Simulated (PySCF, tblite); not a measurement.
# C3H7F: changes of charge, part 2 of 2

tblite 0.8.0 and PySCF 2.14.0. Atoms count from 0.

### Step 11. Harmonic vibrations (C₃H₇F+ (doublet), CC(C)[F+]): PBE0-D3(BJ)/def2-SVP

What the job is given:

```
{"job": {"xc": "PBE0", "basis": "def2-SVP", "d3": "d3bj", "grid": 2, "kind": "hessian"}, "charge": 1, "multiplicity": 2}
C     -1.152145    -0.735153    -0.075983
C     -0.128861     0.508354     0.021411
C      1.320254     0.286074     0.024535
F     -0.571233     1.384078     0.883179
H     -0.933835    -1.159739     0.930605
H     -0.860425    -1.404514    -0.892718
H     -2.194429    -0.399282    -0.140842
H     -0.578319     0.757528    -1.017935
H      1.659314     0.017947     1.043738
H      1.626407    -0.479210    -0.699049
H      1.836997     1.238668    -0.208711
```

Standard output:

```text
coarse grid: 8688 points
cycle   1  E = -217.4880013844  dE =  6.147e-01  |g| = 3.812e-01  |ddm| = 2.132e+00
cycle   2  E = -217.4187002336  dE =  6.930e-02  |g| = 6.001e-01  |ddm| = 7.400e-01
cycle   3  E = -217.5492264354  dE = -1.305e-01  |g| = 7.649e-02  |ddm| = 4.435e-01
cycle   4  E = -217.5512412085  dE = -2.015e-03  |g| = 2.846e-02  |ddm| = 8.548e-02
cycle   5  E = -217.5516105269  dE = -3.693e-04  |g| = 2.847e-03  |ddm| = 2.863e-02
cycle   6  E = -217.5516192498  dE = -8.723e-06  |g| = 1.026e-03  |ddm| = 5.316e-03
final grid: 82832 points
cycle   7  E = -217.5816380612  dE = -1.809e-05  |g| = 4.068e-03  |ddm| = 1.144e-02
cycle   8  E = -217.5816327578  dE =  5.303e-06  |g| = 5.614e-03  |ddm| = 7.368e-03
cycle   9  E = -217.5816457543  dE = -1.300e-05  |g| = 9.009e-04  |ddm| = 4.442e-03
cycle  10  E = -217.5816460483  dE = -2.940e-07  |g| = 8.716e-05  |ddm| = 7.185e-04
cycle  11  E = -217.5816460574  dE = -9.098e-09  |g| = 4.428e-05  |ddm| = 1.706e-04
cycle  12  E = -217.5816460603  dE = -2.904e-09  |g| = 2.136e-05  |ddm| = 1.092e-04
cycle  13  E = -217.5816460610  dE = -7.068e-10  |g| = 9.067e-06  |ddm| = 5.463e-05
cycle  14  E = -217.5816460611  dE = -1.363e-10  |g| = 2.636e-06  |ddm| = 2.613e-05
cycle  15  E = -217.5816460611  dE = -1.444e-11  |g| = 8.936e-07  |ddm| = 9.049e-06
converged SCF energy = -217.5816460611

mode    cm-1
  1     171.7
  2     206.9
  3     260.8
  4     345.7
  5     434.5
  6     534.6
  7     825.3
  8     888.2
  9     913.0
 10     942.9
 11     985.6
 12    1074.1
 13    1190.6
 14    1269.5
 15    1291.0
 16    1314.9
 17    1371.2
 18    1409.0
 19    1428.3
 20    1439.7
 21    2527.8
 22    2953.5
 23    3012.0
 24    3077.5
 25    3177.7
 26    3203.2
 27    3255.9
ZPE 236.294  H(298)-E 253.676  G(298)-E 161.604 kJ/mol  S 308.81 J/(mol K)
```

Wall time 3.2 min (1 thread of Arm Neoverse V1, shared host); peak memory 1.5 GiB.

Zero-point energy 236.29 kJ/mol (xTB gave 230.71).

### Step 12. Single point (C₃H₇F): wB97X-D3(BJ)/ma-def2-TZVP

Geometry: PBE0-D3(BJ)/def2-SVP, that of another charge or spin state.

The job, as its differences from that of step 11:

```diff
@@ -1,2 +1,2 @@
-{"job": {"xc": "PBE0", "basis": "def2-SVP", "d3": "d3bj", "grid": 2, "kind": "hessian"}, "charge": 1, "multiplicity": 2}
+{"job": {"kind": "sp", "xc": "wB97X", "basis": "ma-def2-TZVP", "d3": "d3bj", "grid": 2}, "charge": 0, "multiplicity": 1}
 C     -1.152145    -0.735153    -0.075983
```

Standard output:

```text
coarse grid: 8688 points
cycle   1  E = -218.4675017137  dE =  4.074e-01  |g| = 4.866e-01  |ddm| = 2.083e+00
cycle   2  E = -218.4765316249  dE = -9.030e-03  |g| = 4.939e-01  |ddm| = 4.918e-01
cycle   3  E = -218.5095719408  dE = -3.304e-02  |g| = 3.925e-02  |ddm| = 2.025e-01
cycle   4  E = -218.5098416570  dE = -2.697e-04  |g| = 1.539e-02  |ddm| = 3.892e-02
cycle   5  E = -218.5098934817  dE = -5.182e-05  |g| = 4.338e-03  |ddm| = 1.554e-02
cycle   6  E = -218.5098977638  dE = -4.282e-06  |g| = 6.650e-04  |ddm| = 4.502e-03
final grid: 82832 points
cycle   7  E = -218.5030787847  dE = -4.473e-05  |g| = 5.045e-03  |ddm| = 3.405e-02
cycle   8  E = -218.5030794297  dE = -6.450e-07  |g| = 4.762e-03  |ddm| = 5.078e-03
cycle   9  E = -218.5030822907  dE = -2.861e-06  |g| = 3.980e-04  |ddm| = 1.885e-03
cycle  10  E = -218.5030823176  dE = -2.684e-08  |g| = 1.661e-04  |ddm| = 4.447e-04
cycle  11  E = -218.5030823246  dE = -7.074e-09  |g| = 1.631e-05  |ddm| = 1.640e-04
converged SCF energy = -218.5030823246
```

It took 6.1 s on 1 thread of Arm Neoverse V1, shared host; peak memory 0.6 GiB.

### Step 13. Single point (C3H7F+ (doublet), CC(C)[F+]): wB97X-D3(BJ)/ma-def2-TZVP

Geometry: PBE0-D3(BJ)/def2-SVP.

The job, as its differences from that of step 12:

```diff
@@ -1,2 +1,2 @@
-{"job": {"kind": "sp", "xc": "wB97X", "basis": "ma-def2-TZVP", "d3": "d3bj", "grid": 2}, "charge": 0, "multiplicity": 1}
+{"job": {"kind": "sp", "xc": "wB97X", "basis": "ma-def2-TZVP", "d3": "d3bj", "grid": 2}, "charge": 1, "multiplicity": 2}
 C     -1.152145    -0.735153    -0.075983
```

Standard output:

```text
final grid: 82832 points
cycle   1  E = -218.1234739485  dE = -2.799e-02  |g| = 1.874e-01  |ddm| = 3.630e-01
cycle   2  E = -218.1315474310  dE = -8.073e-03  |g| = 1.315e-01  |ddm| = 2.041e-01
cycle   3  E = -218.1391223977  dE = -7.575e-03  |g| = 1.043e-02  |ddm| = 8.038e-02
cycle   4  E = -218.1391836229  dE = -6.123e-05  |g| = 5.951e-03  |ddm| = 9.776e-03
cycle   5  E = -218.1392159771  dE = -3.235e-05  |g| = 2.266e-03  |ddm| = 7.806e-03
cycle   6  E = -218.1392252102  dE = -9.233e-06  |g| = 9.963e-04  |ddm| = 3.524e-03
cycle   7  E = -218.1392292526  dE = -4.042e-06  |g| = 4.988e-04  |ddm| = 2.654e-03
cycle   8  E = -218.1392304658  dE = -1.213e-06  |g| = 2.478e-04  |ddm| = 1.677e-03
cycle   9  E = -218.1392308071  dE = -3.413e-07  |g| = 1.151e-04  |ddm| = 9.430e-04
cycle  10  E = -218.1392308996  dE = -9.253e-08  |g| = 4.193e-05  |ddm| = 5.873e-04
cycle  11  E = -218.1392309091  dE = -9.504e-09  |g| = 2.110e-05  |ddm| = 1.834e-04
converged SCF energy = -218.1392309091
```

Run time: 13 s. Hardware: 1 thread of Arm Neoverse V1, shared host; peak memory 0.67 GiB.

### Step 14. Single point (C3H7F): wB97X-D3(BJ)/ma-def2-TZVP in water

Geometry: PBE0-D3(BJ)/def2-SVP.

What the job is given:

```
{"job": {"kind": "sp", "xc": "wB97X", "basis": "ma-def2-TZVP", "d3": "d3bj", "grid": 2, "solvent": "water"}, "charge": 0, "multiplicity": 1}
C     -1.199060    -0.454005     0.132968
C     -0.107160     0.548425    -0.162915
C      1.289147    -0.024092    -0.078391
F     -0.210077     1.588084     0.747210
H     -1.064917    -0.877464     1.140358
H     -1.182154    -1.278100    -0.595853
H     -2.186307     0.028372     0.089598
H     -0.268036     0.986893    -1.165258
H      1.470235    -0.439978     0.924811
H      1.428385    -0.826899    -0.817830
H      2.038515     0.757792    -0.268818
```

Standard output:

```text
final grid: 82832 points
cycle   1  E = -218.5525370625  dE = -5.369e-04  |g| = 1.569e-02  |ddm| = 1.193e-01
cycle   2  E = -218.5525762674  dE = -3.920e-05  |g| = 1.497e-02  |ddm| = 3.488e-02
cycle   3  E = -218.5526066173  dE = -3.035e-05  |g| = 2.102e-03  |ddm| = 7.740e-03
cycle   4  E = -218.5526091713  dE = -2.554e-06  |g| = 5.522e-04  |ddm| = 8.030e-03
cycle   5  E = -218.5526093102  dE = -1.389e-07  |g| = 1.741e-04  |ddm| = 1.658e-03
cycle   6  E = -218.5526093192  dE = -9.030e-09  |g| = 3.011e-05  |ddm| = 2.662e-04
converged SCF energy = -218.5526093192
```

It took 5.9 s on 1 thread of Arm Neoverse V1, shared host; peak memory 0.68 GiB.

### Step 15. Single point (C₃H₇F+ (doublet), CC(C)[F+]): wB97X-D3(BJ)/ma-def2-TZVP in water

Geometry: PBE0-D3(BJ)/def2-SVP.

What the job is given:

```
{"job": {"kind": "sp", "xc": "wB97X", "basis": "ma-def2-TZVP", "d3": "d3bj", "grid": 2, "solvent": "water"}, "charge": 1, "multiplicity": 2}
C     -1.152145    -0.735153    -0.075983
C     -0.128861     0.508354     0.021411
C      1.320254     0.286074     0.024535
F     -0.571233     1.384078     0.883179
H     -0.933835    -1.159739     0.930605
H     -0.860425    -1.404514    -0.892718
H     -2.194429    -0.399282    -0.140842
H     -0.578319     0.757528    -1.017935
H      1.659314     0.017947     1.043738
H      1.626407    -0.479210    -0.699049
H      1.836997     1.238668    -0.208711
```

Standard output:

```text
final grid: 82832 points
cycle   1  E = -218.2419202037  dE = -1.080e-03  |g| = 2.012e-02  |ddm| = 1.437e-01
cycle   2  E = -218.2419908698  dE = -7.067e-05  |g| = 2.066e-02  |ddm| = 4.047e-02
cycle   3  E = -218.2421229780  dE = -1.321e-04  |g| = 3.022e-03  |ddm| = 9.230e-03
cycle   4  E = -218.2421346026  dE = -1.162e-05  |g| = 1.380e-03  |ddm| = 6.546e-03
cycle   5  E = -218.2421384909  dE = -3.888e-06  |g| = 6.375e-04  |ddm| = 2.905e-03
cycle   6  E = -218.2421398003  dE = -1.309e-06  |g| = 2.747e-04  |ddm| = 1.580e-03
cycle   7  E = -218.2421401757  dE = -3.754e-07  |g| = 1.160e-04  |ddm| = 1.015e-03
cycle   8  E = -218.2421402342  dE = -5.854e-08  |g| = 6.939e-05  |ddm| = 3.135e-04
cycle   9  E = -218.2421402587  dE = -2.455e-08  |g| = 2.609e-05  |ddm| = 2.769e-04
cycle  10  E = -218.2421402624  dE = -3.615e-09  |g| = 1.257e-05  |ddm| = 9.636e-05
converged SCF energy = -218.2421402624
```

Wall time 13 s (1 thread of Arm Neoverse V1, shared host); peak memory 0.67 GiB.

### Step 16. Changes of charge: wB97X-D3(BJ)/ma-def2-TZVP

This step combines the energies above: geometries from PBE0-D3(BJ)/def2-SVP, zero-point and thermal terms from PBE0-D3(BJ)/def2-SVP.

What the job is given:

```
{"job": {"kind": "rx", "dirs": [1], "geom": {"xc": "PBE0", "basis": "def2-SVP", "d3": "d3bj", "grid": 1}, "hess": 1, "level": {"xc": "wB97X", "basis": "ma-def2-TZVP", "d3": "d3bj", "solvents": ["water"]}}, "charge": 0, "multiplicity": 1}
C     -1.199060    -0.454005     0.132968
C     -0.107160     0.548425    -0.162915
C      1.289147    -0.024092    -0.078391
F     -0.210077     1.588084     0.747210
H     -1.064917    -0.877464     1.140358
H     -1.182154    -1.278100    -0.595853
H     -2.186307     0.028372     0.089598
H     -0.268036     0.986893    -1.165258
H      1.470235    -0.439978     0.924811
H      1.428385    -0.826899    -0.817830
H      2.038515     0.757792    -0.268818
```

Output (the driver's rows laid out field by field):

```text
ionisation and electron attachment, wB97X-D3(BJ)/ma-def2-TZVP // PBE0-D3(BJ)/def2-SVP

row 1
  change                  oxidation
  charge                  1
  multiplicity            2
  vertical_ev             11.8429
  vertical_s2             0.754
  formula                 C3H7F
  smiles                  CC(C)[F+]
  kept                    yes
  pieces                  1
  point_group             C1
  adiabatic_electronic_ev 11.1196
  adiabatic_ev            10.9522
  free_energy_ev          10.918
  s2                      0.753
  bonds_moved             0 1 1.512 1.613; 1 3 1.386 1.306; 1 7 1.106 1.159; 1 2 1.511 1.466
  spin_on                 1 C 0.279; 0 C 0.273; 7 H 0.182; 3 F 0.138
  charge_moved            3 F 0.195; 7 H 0.171; 1 C 0.115; 4 H 0.106
  vertical_back_ev        9.9009
  relaxation_parent_ev    1.2187
  relaxation_ion_ev       0.7233
  reorganisation_ev       1.942
  solution                solvent water, absolute_potential_v 8.2467, solvation_parent_kj -12.45, solvation_ion_kj -270.19
```

Run time: 7.2 min. Hardware: 1 thread of Arm Neoverse V1, shared host; peak memory 0.67 GiB.

Energy taken up on oxidation, or given off on reduction (eV; adiabatic with zero-point energy):

```
                    change    product  vertical  adiabatic  free energy  reorganisation  ⟨S²⟩
oxidation (multiplicity 2)  CC(C)[F+]     11.84      10.95        10.92            1.94  0.75
```

On oxidation to multiplicity 2 charge changes most on F3 (+0.20 e), H7 (+0.17 e), C1 (+0.12 e); the spin sits on C1 (0.28), C0 (0.27), H7 (0.18); the bond C0–C1 goes from 1.512 to 1.613 Å; the absolute potential is 8.25 V in water.

### Step 17. What came out

The summary covers parts 1 to 2.

```
                                     quantity                                  value
    strongest single infrared mode (GFN2-xTB)                   1138 cm⁻¹, 74 km/mol
                 zero-point energy (GFN2-xTB)                          59.1 kcal/mol
                                  point group                                     Cs
         rotational constants (main isotopes)                   8.79, 8.12, 4.82 GHz
ionisation energy (wB97X-D3(BJ)/ma-def2-TZVP)  vertical 11.84 eV, adiabatic 10.95 eV
```

**Reading.** All 27 modes are real, so the xTB geometry is a minimum. The strongest single mode, at 1138 cm⁻¹, has its largest shares on C1, H7, H9 and H5 (the list is cut at 4 atoms). GFN2-xTB is a fitted tight-binding method: band positions and strengths are rough. Its intensities can rank the bands wrongly. The optimisation took 2 steps and gained 0.027 eV; among the close pairs (by a distance rule), C2–H9 changed most, from 1.086 to 1.100 Å (PBE0/def2-SVP). At wB97X-D3(BJ)/ma-def2-TZVP, relaxation with the zero-point term after oxidation moves the energy taken up from 11.84 eV (vertical) to 10.95 eV (adiabatic, with zero-point energy).
